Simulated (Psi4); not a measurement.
# P2H2 (SMILES [H]/P=P/[H]) at BP86/6-31G (sweep point 3)

What is the vertical ionisation energy of P2H2 at BP86/6-31G (sweep point 3)? 

The results are computed with Psi4 1.11.

### Step 1. The structure to begin with

P2H2: 4 atoms, total charge 0, spin state singlet. SMILES: `[H]/P=P/[H]`. The shape is that of a GFN2-xTB optimisation.

Bond lengths: P1–P2 2.016 Å, P1–H3 1.403 Å, P2–H4 1.403 Å. Angles: P1–P2–H4 94.8°, P2–P1–H3 94.8°.

### Step 2. A single-point energy at BP86/6-31G (sweep point 3)

job.in reads:

```
memory 1600 mb

molecule mol {
  0 1
  P     -0.024370    -1.003630     0.088350
  P      0.024420     1.003540    -0.088260
  H      1.037260    -1.067570     1.003320
  H     -1.037310     1.067660    -1.003410
  units angstrom
  symmetry c1
}

set basis 6-31G
set puream true
set scf_type pk
set dft_radial_points 99
set dft_spherical_points 590

e = energy('bp86')
```

The run is started by

```bash
$ psi4 -i job.in -o job.out -n 1
```

job.out (excerpt; [...] marks lines left out):

```text
[...]
  Running in c1 symmetry.
[...]
  Nuclear repulsion =   76.759456495580409
[...]
  Multiplicity = 1
[...]
  Nalpha       = 16
  Nbeta        = 16
[...]
    Number of basis functions: 30
[...]
   @RKS iter   1:  -683.80387637418914   -1.02250e-01   7.80850e-03 DIIS/ADIIS
[...]
   @RKS iter   7:  -683.85235093334927   -1.75213e-07   2.42109e-07 DIIS
[...]
    Orbital Energies [Eh]
    ---------------------
    Doubly Occupied:
       1A    -76.377105     2A    -76.377050     3A     -6.344252
       4A     -6.344170     5A     -4.560737     6A     -4.560557
       7A     -4.560499     8A     -4.560057     9A     -4.556122
      10A     -4.555745    11A     -0.675454    12A     -0.521398
      13A     -0.345003    14A     -0.330056    15A     -0.269631
      16A     -0.230639
[...]
  @RKS Final Energy:  -683.85235093334927
   => Energetics <=
    Nuclear Repulsion Energy =             76.7594564955804088
    One-Electron Energy =               -1097.3113403060301607
    Two-Electron Energy =                 383.9766894698019541
    DFT Exchange-Correlation Energy =     -47.2771565927014805
    Empirical Dispersion Energy =           0.0000000000000000
    VV10 Nonlocal Energy =                  0.0000000000000000
    Total Energy =                       -683.8523509333492711
[...]
 Multipole Moments:
 ------------------------------------------------------------------------------------
     Multipole            Electronic (a.u.)      Nuclear  (a.u.)        Total (a.u.)
 ------------------------------------------------------------------------------------
 L = 1.  Multiply by 2.5417464519 to convert [e a0] to [Debye]
 Dipole X            :          0.0001510           -0.0000937            0.0000573
 Dipole Y            :         -0.0001764            0.0001686           -0.0000077
 Dipole Z            :          0.0002173           -0.0001686            0.0000486
 Magnitude           :                                                    0.0000755
[...]
```

It took 2.4 s on 1 thread of Intel Xeon 6975P-C (Granite Rapids), shared host; peak memory 0.38 GiB.

### Step 3. The doublet cation

calc.inp reads:

```
memory 1.6 GB

molecule mol {
  1 2
  P     -0.024370    -1.003630     0.088350
  P      0.024420     1.003540    -0.088260
  H      1.037260    -1.067570     1.003320
  H     -1.037310     1.067660    -1.003410
  symmetry c1
}

set {
  basis 6-31G
  reference uks
  puream true
  scf_type pk
  dft_radial_points 99
  dft_spherical_points 590
  maxiter 150
}

energy("bp86")
```

The run is started by

```bash
$ psi4 calc.inp calc.out -n 1
```

calc.out:

```text
[...]
  Running in c1 symmetry.
[...]
  Nuclear repulsion =   76.759456495580409
[...]
  Multiplicity = 2
[...]
  Nalpha       = 16
  Nbeta        = 15
[...]
    Number of basis functions: 30
[...]
   @UKS iter   1:  -683.49309094495004    2.08535e-01   3.40007e-03 ADIIS/DIIS
[...]
   @UKS iter   7:  -683.49910636733068   -2.84987e-08   7.73909e-07 DIIS
[...]
   @S^2 Observed:                7.518003410E-01
[...]
    Orbital Energies [Eh]
    ---------------------
    Alpha Occupied:
       1A    -76.665317     2A    -76.665262     3A     -6.629536
       4A     -6.629450     5A     -4.849017     6A     -4.848041
       7A     -4.844087     8A     -4.844030     9A     -4.843104
      10A     -4.843038    11A     -0.939887    12A     -0.784274
      13A     -0.604499    14A     -0.602243    15A     -0.520080
      16A     -0.513422
    Alpha Virtual:
      17A     -0.396094    18A     -0.243281    19A     -0.217984
      20A     -0.185037    21A      0.002500    22A      0.029800
      23A      0.036067    24A      0.043656    25A      0.072098
[...]
  @UKS Final Energy:  -683.49910636733068
   => Energetics <=
    Nuclear Repulsion Energy =             76.7594564955804088
    One-Electron Energy =               -1088.5144891808870398
    Two-Electron Energy =                 375.2218720191380044
    DFT Exchange-Correlation Energy =     -46.9659457011619921
    Empirical Dispersion Energy =           0.0000000000000000
    VV10 Nonlocal Energy =                  0.0000000000000000
    Total Energy =                       -683.4991063673306826
[...]
 Multipole Moments:
 ------------------------------------------------------------------------------------
     Multipole            Electronic (a.u.)      Nuclear  (a.u.)        Total (a.u.)
 ------------------------------------------------------------------------------------
 L = 1.  Multiply by 2.5417464519 to convert [e a0] to [Debye]
 Dipole X            :          0.0001023           -0.0000937            0.0000086
 Dipole Y            :         -0.0001196            0.0001686            0.0000490
 Dipole Z            :          0.0001240           -0.0001686           -0.0000446
 Magnitude           :                                                    0.0000668
[...]
```

Run time: 2.7 s. Hardware: 1 thread of Intel Xeon 6975P-C (Granite Rapids), shared host; peak memory 0.38 GiB.

### Step 4. Outcome

Level: BP86/6-31G (sweep point 3).

| quantity | value |
| --- | --- |
| singlet P2H2: total energy | -683.85235 Eh |
| singlet P2H2: dipole moment | 0.00 D |
| singlet P2H2: HOMO energy | -6.28 eV |
| singlet P2H2: LUMO energy | -3.91 eV |
| singlet P2H2: HOMO–LUMO gap | 2.37 eV |
| doublet cation: total energy | -683.49911 Eh |
| doublet cation: HOMO energy (highest over α and β) | -13.94 eV |
| doublet cation: LUMO energy (lowest over α and β) | -12.94 eV |
| doublet cation: ⟨S²⟩ | 0.752 |
| vertical ionisation energy (to the doublet cation) | 9.612 eV |

**Reading.** Removing an electron at fixed nuclei costs 9.61 eV (927 kJ/mol). −ε(HOMO) before ionisation, 6.28 eV, is 3.34 eV below this ionisation energy.
